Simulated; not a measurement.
A nudged elastic band was laid between two geometries of BH3 + FH (6 atoms, charge 0, multiplicity 1).

All numbers below come from RKS B3LYP-D4/def2-TZVP.

```json
{"movable images": "7", "climbing image": "yes", "spring": "5.0 eV/Å²", "optimiser": "quadratic models (default)", "start path": "through a guess of the saddle point", "force threshold": "0.05 eV/Å", "iteration limit": "60", "end points": "relaxed"}
```

Image 0:

```xyz
6
Properties=species:S:1:pos:R:3
B -0.004 0.223 0.011
H -0.011 0.624 1.137
H 1.026 0.164 -0.578
H -1.035 0.107 -0.570
F 0.056 -1.829 0.721
H 0.074 -1.691 1.639
```

Image 8:

```xyz
6
Properties=species:S:1:pos:R:3
B 0.011 -0.475 -0.579
H 0.016 0.222 2.303
H 1.050 0.110 -0.635
H -1.058 0.052 -0.617
F 0.048 -1.793 -0.483
H 0.038 -0.519 2.371
```

(1) What changes between the two ends?

(2) Give the energies along the band, and the barrier.

(3) What is the geometry of the highest image?

(4) What are the harmonic wavenumbers there?

Answers

(1) Bonds broken: B1–H2, F5–H6. Bonds formed: B1–F5, H2–H6. BH3 + FH becomes BFH2 + H2.

(2) It converged. The highest image is number 3 of 0 to 8, 0.50 eV above the first end and 1.79 eV above the last; the last end lies 1.29 eV below the first. A vibrational analysis at the climbing image gives one clearly imaginary mode, 1186i cm⁻¹: a first-order saddle point. The orbitals stay closed-shell, which can raise the energy where a bond breaks towards radicals; this wasn't checked here.

```json
{"image": "0", "path coordinate (Å)": "0.00", "energy (eV)": "0.00", "B1–H2 (Å)": "1.19", "F5–H6 (Å)": "0.93", "B1–F5 (Å)": "2.17"}
{"image": "1", "path coordinate (Å)": "0.38", "energy (eV)": "0.04", "B1–H2 (Å)": "1.20", "F5–H6 (Å)": "0.93", "B1–F5 (Å)": "2.07"}
{"image": "2", "path coordinate (Å)": "0.75", "energy (eV)": "0.20", "B1–H2 (Å)": "1.22", "F5–H6 (Å)": "0.96", "B1–F5 (Å)": "1.91"}
{"image": "3", "path coordinate (Å)": "1.13", "energy (eV)": "0.50", "B1–H2 (Å)": "1.30", "F5–H6 (Å)": "1.14", "B1–F5 (Å)": "1.65"}
{"image": "4", "path coordinate (Å)": "1.56", "energy (eV)": "-0.30", "B1–H2 (Å)": "1.50", "F5–H6 (Å)": "1.58", "B1–F5 (Å)": "1.44"}
{"image": "5", "path coordinate (Å)": "1.98", "energy (eV)": "-0.97", "B1–H2 (Å)": "1.86", "F5–H6 (Å)": "2.01", "B1–F5 (Å)": "1.35"}
{"image": "6", "path coordinate (Å)": "2.41", "energy (eV)": "-1.21", "B1–H2 (Å)": "2.22", "F5–H6 (Å)": "2.43", "B1–F5 (Å)": "1.33"}
{"image": "7", "path coordinate (Å)": "2.84", "energy (eV)": "-1.28", "B1–H2 (Å)": "2.58", "F5–H6 (Å)": "2.83", "B1–F5 (Å)": "1.32"}
{"image": "8", "path coordinate (Å)": "3.26", "energy (eV)": "-1.29", "B1–H2 (Å)": "2.97", "F5–H6 (Å)": "3.13", "B1–F5 (Å)": "1.32"}
```

(3) 
```xyz
6
Properties=species:S:1:pos:R:3
B 0.009 -0.160 0.061
H 0.007 0.190 1.314
H 1.043 0.119 -0.446
H -1.045 0.060 -0.433
F 0.056 -1.736 0.555
H 0.036 -0.877 1.309
```

(4) 1186i, 677, 815, 929, 1113, 1114, 1194, 1459, 1960, 2257, 2629, 2735 cm⁻¹.

Run time: 100 s on 2 threads of Intel(R) Xeon(R) Platinum 8259CL CPU @ 2.50GHz (Skylake/Cascade Lake), with other jobs on the host, peak memory 0.14 GiB.
